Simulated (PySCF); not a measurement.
**Electronic absorption of spirohexane**

Species: spirohexane, C6H10.
Cartesian coordinates in Å at the PBE0-D3(BJ)/def2-SVP level; atoms count from 1:
```xyz
16
C6H10 angstrom
C      1.774   -0.288   -0.022
C      0.681   -0.413    1.062
C     -0.318    0.111    0.034
C      0.822    0.598   -0.856
C     -1.527   -0.629   -0.443
C     -1.671    0.702    0.246
H      1.971   -1.251   -0.515
H      2.737    0.150    0.280
H      0.831    0.295    1.894
H      0.493   -1.414    1.481
H      1.024    1.673   -0.721
H      0.745    0.386   -1.933
H     -1.710   -0.673   -1.521
H     -1.828   -1.528    0.104
H     -1.952    1.568   -0.360
H     -2.071    0.715    1.264
```

Method used: TDDFT B3LYP/def2-SVPD, vertical, gas phase, core orbitals frozen in the response in PySCF.

```json
{"state": "S1", "E (eV)": "7.13", "E (kJ/mol)": "688", "λ (nm)": "174.0", "f": "0.026", "symmetry": "A′", "main configurations (H = HOMO, L = LUMO)": "H→L (97%)"}
{"state": "S2", "E (eV)": "7.37", "E (kJ/mol)": "711", "λ (nm)": "168.2", "f": "0.0031", "symmetry": "A′", "main configurations (H = HOMO, L = LUMO)": "H-1→L (92%)"}
{"state": "S3", "E (eV)": "7.42", "E (kJ/mol)": "716", "λ (nm)": "167.1", "f": "0.015", "symmetry": "A′", "main configurations (H = HOMO, L = LUMO)": "H→L+1 (94%)"}
{"state": "S4", "E (eV)": "7.67", "E (kJ/mol)": "740", "λ (nm)": "161.7", "f": "0.0073", "symmetry": "A′", "main configurations (H = HOMO, L = LUMO)": "H→L+2 (94%)"}
{"state": "S5", "E (eV)": "7.69", "E (kJ/mol)": "742", "λ (nm)": "161.2", "f": "0.018", "symmetry": "A′", "main configurations (H = HOMO, L = LUMO)": "H-1→L+1 (95%)"}
{"state": "S6", "E (eV)": "7.83", "E (kJ/mol)": "755", "λ (nm)": "158.4", "f": "0.0000", "symmetry": "–", "main configurations (H = HOMO, L = LUMO)": "H→L+3 (97%)"}
{"state": "S7", "E (eV)": "7.94", "E (kJ/mol)": "766", "λ (nm)": "156.2", "f": "0.048", "symmetry": "A′", "main configurations (H = HOMO, L = LUMO)": "H-1→L+2 (98%)"}
{"state": "S8", "E (eV)": "8.09", "E (kJ/mol)": "780", "λ (nm)": "153.3", "f": "0.0001", "symmetry": "–", "main configurations (H = HOMO, L = LUMO)": "H-1→L+3 (95%)"}
{"state": "S9", "E (eV)": "8.19", "E (kJ/mol)": "790", "λ (nm)": "151.4", "f": "0.077", "symmetry": "A″", "main configurations (H = HOMO, L = LUMO)": "H-2→L (95%)"}
{"state": "S10", "E (eV)": "8.27", "E (kJ/mol)": "798", "λ (nm)": "150.0", "f": "0.0015", "symmetry": "–", "main configurations (H = HOMO, L = LUMO)": "H→L+6 (95%)"}
```

Triplets, Tamm–Dancoff:

```
state  E (eV)  λ (nm)  main configurations (H = HOMO, L = LUMO)
   T1    7.03   176.3                                 H→L (94%)
   T2    7.26   170.8                  H-1→L (74%), H→L+1 (14%)
   T3    7.31   169.7                  H→L+1 (68%), H-1→L (17%)
   T4    7.39   167.8                  H→L+2 (80%), H→L+1 (10%)
```

The lowest singlet lies at 7.13 eV (174 nm, vacuum ultraviolet) and is weak; its leading configuration is HOMO→LUMO (97%). The strongest level in the table is S9 at 8.19 eV (151 nm, f = 0.077). Löwdin shares by element: HOMO carbon 67% or more (atoms not listed hold the other 33%); LUMO carbon 41% or more (atoms not listed hold the other 59%). Orbital energies (eV): HOMO-3 -9.41, HOMO-2 -8.45, HOMO-1 -7.64, HOMO -7.39, LUMO 0.64, LUMO+1 0.93, LUMO+2 1.16. The listed states span 1.14 eV. Weighted by f, the mean energy of these states is 7.85 eV. All these states lie below the vertical ionisation energy of 9.56 eV (ΔSCF). Symmetry labels in Cs follow from the direction of the transition dipole and are given only for states with f of 0.002 or more. Singlets were solved by full linear response, triplets in the Tamm–Dancoff approximation.

Hardware: Arm Neoverse V1, one thread, shared host with 32 logical CPUs at a one-minute load of 9.7. Cost: 2.0 min of wall time (grids of density and orbitals included), 0.90 GiB resident at most.
